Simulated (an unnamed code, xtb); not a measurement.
Pulling on the C1–C2 bond in C2H4 (SMILES C=C) (multiplicity 1 held, fragments rigid). Energies count from the point at 1.325 Å.
Geometry at that point (charge 0, multiplicity 1):
```xyz
6

C     -0.66203    -0.00498    -0.01849
C      0.66203     0.00498     0.01849
H     -1.23919     0.91177    -0.00780
H     -1.22385    -0.93029    -0.06098
H      1.23919    -0.91177     0.00780
H      1.22385     0.93029     0.06098
```

Restricted levels (R-, RO-) in cc, def2 and unpolarised 6-31G sets keep to the state of the molecule at rest. U- levels take the lowest unrestricted solution at each point, which mixes spins at long bonds. Curves can end on different states.

Cores are frozen in the correlated methods.

Codes used: the unnamed code with Gaussian orbitals; xtb for the GFN methods. Values without a source in brackets are computed. The GFN methods have no spin term and hold the electronic entropy of 300 K.

Energies in kcal/mol.

```csv
R (Å),GFN2-xTB,R-HF/cc-pVTZ,U-PBE/cc-pVTZ,R-B3LYP/cc-pVTZ,R-CCSD(T)/cc-pVTZ
1.060,86.3,84.6,87.5,84.4,91.0
1.192,15.2,14.7,17.5,16.0,18.6
1.325,0.0,0.0,0.0,0.0,0.0
1.457,11.7,13.0,8.4,9.9,7.8
1.590,35.5,39.1,28.7,31.8,27.6
1.788,78.2,87.2,66.5,71.7,63.9
1.987,119.7,135.7,101.0,111.1,98.3
2.318,175.4,206.5,143.4,166.1,140.9
2.649,211.5,262.0,169.2,206.5,160.3
3.047,215.4,311.3,182.4,239.3,154.2
3.576,214.5,355.8,187.5,265.5,126.6
4.239,214.2,390.3,188.8,282.3,100.8
```

Doubts at one or more of the structures used: a restricted determinant that unrestricted orbitals would lower (R-HF/cc-pVTZ, R-B3LYP/cc-pVTZ, R-CCSD(T)/cc-pVTZ); a spin-contaminated determinant (U-PBE/cc-pVTZ); other coupled-cluster roots lie near (R-CCSD(T)/cc-pVTZ); T1 above 0.05 (R-CCSD(T)/cc-pVTZ).
